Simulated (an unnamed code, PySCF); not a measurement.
Pulling on the C1–C2 bond in C2H3N (SMILES CC#N) (multiplicity 1 held, fragments rigid). Energies count from the point at 1.454 Å.
Geometry at that point (charge 0, multiplicity 1):
```xyz
6

C     -1.174     0.010    -0.020
C      0.280    -0.002     0.005
N      1.430    -0.012     0.024
H     -1.544    -0.742    -0.718
H     -1.568    -0.208     0.973
H     -1.536     0.989    -0.334
```

Restricted levels (R-, RO-) in cc, def2 and unpolarised 6-31G sets keep to the state of the molecule at rest. U- levels take the lowest unrestricted solution at each point, which mixes spins at long bonds. Left out are points that failed, MP2 points in a non-variational dive below the minimum, coupled-cluster points behind a sign of a changed root (a jump of the amplitudes, or a one-step jump against full CI or MRCI), small-basis points behind a change of solution, and semi-empirical points at long bonds. Curves can end on different states.

Cores are frozen in the correlated methods. Rows in 6-31G* carry no dispersion term and start afresh at each structure (6-31G* with six Cartesian d functions).

Run with the unnamed code (Gaussian basis) for Hartree–Fock, density functionals and correlated methods; PySCF for 6-31G* rows. Each number belongs to the level named beside it.

Energies in kJ/mol.

| R (Å) | U-HF/6-31G* | R-HF/cc-pVTZ | U-r2SCAN/cc-pVTZ | R-B3LYP/6-31G* | R-SCS-MP2/cc-pVTZ |
|---|---|---|---|---|---|
| 1.164 | 283 | 266 | 234 | 261 | 260 |
| 1.309 | 57 | 52 | 42 | 51 | 51 |
| 1.454 | 0 | 0 | 0 | 0 | 0 |
| 1.600 | 25 | 25 | 28 | 24 | 24 |
| 1.745 | 86 | 86 | 87 | 80 | 82 |
| 1.963 | 202 | 198 | 190 | 183 | 190 |
| 2.182 | 313 | 310 | 289 | 284 | 297 |
| 2.545 | 406 | 469 | 421 | 423 | 450 |
| 2.909 | 437 | 589 | 489 | 524 | 567 |
| 3.345 | 449 | 693 | 524 | 604 | 668 |
| 3.927 | 454 | 787 | 542 | 667 | 753 |
| 4.654 | left out | 860 | 550 | 704 | 800 |

Doubts at one or more of the structures used: a spin-contaminated determinant (U-HF/6-31G*, U-r2SCAN/cc-pVTZ); a restricted determinant that unrestricted orbitals would lower (R-HF/cc-pVTZ, R-B3LYP/6-31G*, R-SCS-MP2/cc-pVTZ).

The unnamed code is a quantum-chemistry and plane-wave program.
